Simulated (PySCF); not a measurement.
**C4H5N (cyclopropanecarbonitrile): levels of theory compared**

Aim: a comparison of 4 runs (HF/STO-3G, HF/3-21G, B3LYP/6-31G*, SCS-MP2/def2-SVP) of C4H5N (cyclopropanecarbonitrile). The job is set up through a Python script.

Program for the calculation: PySCF 2.14.0.

1 further run of the same task is left out (set aside as unsound or not needed).

## 1. The molecule

C4H5N: 10 atoms, total charge 0, spin state singlet. SMILES: `N#CC1CC1`. Geometry: relaxed at GFN2-xTB.

Bond lengths: N1–C2 1.145 Å, C2–C3 1.420 Å, C3–C4 1.510 Å, C3–C5 1.510 Å, C4–C5 1.490 Å, C3–H6 1.084 Å, C4–H7 1.079 Å, C4–H8 1.080 Å, C5–H9 1.080 Å, C5–H10 1.079 Å. Some angles: N1–C2–C3 179.6°, C2–C3–C4 118.6°, C2–C3–C5 118.5°, C4–C3–C5 59.1°, C3–C4–C5 60.4°, C3–C5–C4 60.4°, C2–C3–H6 113.6°, C4–C3–H6 118.3°, C5–C3–H6 118.4°, C3–C4–H7 117.3°.

## 2. A single-point energy at HF/STO-3G (run 1)

File input.py:

```python
from pyscf import gto

molecule = gto.Mole()
molecule.atom = '''
N   -0.806010  -1.591310   2.130890
C   -0.222950  -1.021330   1.327170
C    0.492030  -0.309080   0.328590
C   -0.147400  -0.128690  -1.026880
C   -0.029760   1.038750  -0.108230
H    1.564920  -0.454880   0.376160
H    0.498810  -0.181240  -1.889910
H   -1.123580  -0.563380  -1.181130
H   -0.924950   1.406680   0.370210
H    0.698890   1.804480  -0.326860
'''
molecule.basis = 'sto-3g'
molecule.charge = 0
molecule.spin = 0
molecule.verbose = 3
molecule.max_memory = 1860
molecule.build()

hf = molecule.RHF()
hf.conv_tol = 1e-10
hf.kernel()
if not hf.converged:
    hf = hf.newton().run(hf.mo_coeff, hf.mo_occ)

e_final = hf.e_tot
print('E(%s) = %.9f' % ('HF', e_final))
```

Launch:

```console
$ OMP_NUM_THREADS=1 python input.py
```

Output:

```text
converged SCF energy = -206.212786301009
E(HF) = -206.212786301
```

Run time: 1 s. Hardware: 1 thread of Intel Xeon at 2.70GHz, shared host; peak memory 0.12 GiB.

## 3. The energy at HF/3-21G (run 2)

File run.py:

```python
# cyclopropanecarbonitrile
from pyscf import gto, scf

mol = gto.M(
    atom='''
N       -0.806010      -1.591310       2.130890
C       -0.222950      -1.021330       1.327170
C        0.492030      -0.309080       0.328590
C       -0.147400      -0.128690      -1.026880
C       -0.029760       1.038750      -0.108230
H        1.564920      -0.454880       0.376160
H        0.498810      -0.181240      -1.889910
H       -1.123580      -0.563380      -1.181130
H       -0.924950       1.406680       0.370210
H        0.698890       1.804480      -0.326860
''',
    verbose=3,
    max_memory=1860,
    spin=0,
    basis='3-21g',
)

mf = scf.RHF(mol)
mf.conv_tol = 1e-10
mf.kernel()
if not mf.converged:
    mf = mf.newton().run(mf.mo_coeff, mf.mo_occ)

e_final = mf.e_tot
print('E(%s) = %.9f' % ('HF', e_final))
```

Launch:

```console
$ OMP_NUM_THREADS=1 python run.py
```

Output:

```text
converged SCF energy = -207.621566167867
E(HF) = -207.621566168
```

Run time: 1 s. Hardware: 1 thread of Intel Xeon at 2.70GHz, shared host; peak memory 0.11 GiB.

## 4. A single-point energy at B3LYP/6-31G(d) (spherical functions) (run 3)

File job.py:

```python
# cyclopropanecarbonitrile
from pyscf import gto, dft

system = gto.M(
    atom='''
N       -0.806010      -1.591310       2.130890
C       -0.222950      -1.021330       1.327170
C        0.492030      -0.309080       0.328590
C       -0.147400      -0.128690      -1.026880
C       -0.029760       1.038750      -0.108230
H        1.564920      -0.454880       0.376160
H        0.498810      -0.181240      -1.889910
H       -1.123580      -0.563380      -1.181130
H       -0.924950       1.406680       0.370210
H        0.698890       1.804480      -0.326860
''',
    verbose=3,
    max_memory=1860,
    basis='6-31g*',
)

mf = dft.RKS(system, xc='b3lyp')
mf.grids.level = 5
mf.conv_tol = 1e-10
mf.kernel()
if not mf.converged:
    mf = mf.newton().run(mf.mo_coeff, mf.mo_occ)

e_tot = mf.e_tot
print('Final energy', e_tot)
```

Launch:

```console
$ OMP_NUM_THREADS=1 python job.py
```

Output:

```text
converged SCF energy = -210.131334724208
Final energy -210.1313347242078
```

It took 23 s on 1 thread of Intel Xeon at 2.70GHz, shared host; peak memory 0.41 GiB.

## 5. The energy at SCS-MP2/def2-SVP (run 4)

File job.py:

```python
from pyscf import gto, scf, mp

mol = gto.M(
    atom='''
N   -0.806010  -1.591310   2.130890
C   -0.222950  -1.021330   1.327170
C    0.492030  -0.309080   0.328590
C   -0.147400  -0.128690  -1.026880
C   -0.029760   1.038750  -0.108230
H    1.564920  -0.454880   0.376160
H    0.498810  -0.181240  -1.889910
H   -1.123580  -0.563380  -1.181130
H   -0.924950   1.406680   0.370210
H    0.698890   1.804480  -0.326860
''',
    verbose=3,
    charge=0,
    basis='def2-svp',
    max_memory=1860,
)

myscf = scf.RHF(mol)
myscf.conv_tol = 1e-10
myscf.kernel()
if not myscf.converged:
    myscf = myscf.newton().run(myscf.mo_coeff, myscf.mo_occ)

pt = mp.MP2(myscf, frozen=5).run()
e_final = myscf.e_tot + 1.2 * pt.e_corr_os + pt.e_corr_ss / 3
print('E(%s) = %.9f' % ('SCS-MP2', e_final))
```

Launch:

```console
$ OMP_NUM_THREADS=1 python job.py
```

Output:

```text
converged SCF energy = -208.636334723034
E(RMP2) = -209.322646570256  E_corr = -0.686311847222328
E(SCS-RMP2) = -209.310597655108  E_corr = -0.674262932074058
E(SCS-MP2) = -209.310597655
```

Run time: 2.8 s. Hardware: 1 thread of Intel Xeon at 2.70GHz, shared host; peak memory 0.24 GiB.

## 6. The series

```
run                               level  integration grid  frozen core orbitals  energy (Eh)  dipole moment (D) of the reference  HOMO energy (eV)  LUMO energy (eV)  wall time
  1                           HF/STO-3G                 –                     –  -206.212786                                3.28             -9.98              9.15        1 s
  2                            HF/3-21G                 –                     –  -207.621566                                4.23            -11.32              5.56        1 s
  3  B3LYP/6-31G* (spherical functions)                 5                     –  -210.131335                                4.16             -8.01              0.91       23 s
  4                    SCS-MP2/def2-SVP                 –                     5  -209.310598                                4.39            -11.49              4.26      2.8 s
```

## 7. Results

| quantity | value |
| --- | --- |
| run 4: total energy | -209.31060 Eh |
| run 4: dipole moment (Hartree–Fock density) | 4.39 D |
| run 4: HOMO energy (Hartree–Fock orbitals) | -11.49 eV |
| run 4: LUMO energy (Hartree–Fock orbitals) | 4.26 eV |
| run 4: HOMO–LUMO gap (Hartree–Fock orbitals) | 15.75 eV |
| run 4: correlation energy (5 core orbitals frozen) | -674.3 mEh |

**Reading.** Over runs 1, 2, 3 the dipole moment (its size) runs from 3.28 D (HF/STO-3G) to 4.23 D (HF/3-21G). Over runs 1, 2, 3 the HOMO–LUMO gap runs from 8.93 eV (B3LYP/6-31G*) to 19.13 eV (HF/STO-3G). The two ends differ in method and basis. In run 1 the basis is minimal, so the values are rough. All runs together took 28 s, the longest 23 s.
